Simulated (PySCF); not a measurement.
**CHO+ (SMILES C#[O+]) at B2PLYP/cc-pVTZ**

Aim: the energy change on altering one bond length of CHO+ at B2PLYP/cc-pVTZ, from 2 runs. The job is set up through a Python script.

The results are computed with PySCF 2.14.0.

4 further runs of the same task are left out: 1 that didn't finish, 3 set aside as unsound or not needed.

## Step 1: The system as given

CHO+ has 3 atoms, charge +1, and is taken as a singlet. SMILES: `C#[O+]`. The coordinates come from a GFN2-xTB relaxation.

Bond lengths: C1–O2 1.091 Å, C1–H3 1.098 Å. Angles: O2–C1–H3 179.9°.

## Step 2: The energy at B2PLYP/cc-pVTZ

geometry.xyz reads:

```xyz
3

C      0.000660     0.002380     0.000800
O      0.164200     1.060720     0.207090
H     -0.164860    -1.063100    -0.207890
```

input.py reads:

```python
from pyscf import gto, dft, mp

system = gto.M(
    atom='geometry.xyz',
    max_memory=1860,
    basis='cc-pvtz',
    verbose=3,
    charge=1,
)

myscf = dft.RKS(system, xc='0.53*HF + 0.47*B88, 0.73*LYP')
myscf.conv_tol = 1e-10
myscf.grids.level = 5
myscf.kernel()
if not myscf.converged:
    myscf = myscf.newton().run(myscf.mo_coeff, myscf.mo_occ)

pt = mp.MP2(myscf, frozen=2).run()
energy = myscf.e_tot + 0.27 * pt.e_corr
print('PT2 part  %.8f' % (0.27 * pt.e_corr))
print('E(%s) = %.9f' % ('B2PLYP', energy))
```

Started as:

```sh
$ OMP_NUM_THREADS=1 python input.py
```

Standard output:

```text
converged SCF energy = -113.398726093573
E(RMP2) = -113.844362801273  E_corr = -0.445636707700508
E(SCS-RMP2) = -113.836659262453  E_corr = -0.437933168880032
PT2 part  -0.12032191
E(B2PLYP) = -113.519048005
```

Wall time 5.4 s (1 thread of Arm Neoverse V1, shared host); peak memory 0.34 GiB.

## Step 3: The distorted shape at the same level

input.py reads:

```python
from pyscf import gto, dft, mp

mol = gto.M(
    atom='''
C      0.199285     1.280963     0.251229
O      0.362825     2.339303     0.457519
H     -0.164860    -1.063100    -0.207890
''',
    spin=0,
    charge=1,
    basis='cc-pvtz',
    max_memory=1860,
    verbose=3,
)

mf = dft.RKS(mol)
mf.xc = '0.53*HF + 0.47*B88, 0.73*LYP'
mf.grids.level = 5
mf.conv_tol = 1e-10
mf.kernel()
if not mf.converged:
    mf = mf.newton().run(mf.mo_coeff, mf.mo_occ)

pt = mp.MP2(mf, frozen=2).run()
etot = mf.e_tot + 0.27 * pt.e_corr
print('PT2 part  %.8f' % (0.27 * pt.e_corr))
print('E(%s) = %.9f' % ('B2PLYP', etot))
```

Started as:

```sh
$ OMP_NUM_THREADS=1 python input.py
```

Standard output:

```text
converged SCF energy = -113.226074667296
E(RMP2) = -113.686995702319  E_corr = -0.460921035023654
E(SCS-RMP2) = -113.680323590368  E_corr = -0.454248923072934
PT2 part  -0.12444868
E(B2PLYP) = -113.350523347
```

It took 5.1 s on 1 thread of Arm Neoverse V1, shared host; peak memory 0.34 GiB.

## Step 4: Summary of results

Level: B2PLYP/cc-pVTZ, 2 core orbitals frozen.

| quantity | value |
| --- | --- |
| first shape: total energy | -113.51905 Eh |
| first shape: HOMO energy (SCF part's orbitals) | -24.45 eV |
| first shape: LUMO energy (SCF part's orbitals) | -8.18 eV |
| first shape: HOMO–LUMO gap (SCF part's orbitals) | 16.28 eV |
| distorted shape: total energy | -113.35052 Eh |
| distorted shape: HOMO energy (SCF part's orbitals) | -20.09 eV |
| distorted shape: LUMO energy (SCF part's orbitals) | -13.13 eV |
| distorted shape: HOMO–LUMO gap (SCF part's orbitals) | 6.96 eV |
| energy change with the C1–H3 bond stretched from 1.098 to 2.416 Å | 4.586 eV |

With the C1–H3 bond stretched from 1.098 to 2.416 Å the energy rises by 4.59 eV (106 kcal/mol). The first shape isn't relaxed at this level, so the change isn't measured from a minimum.
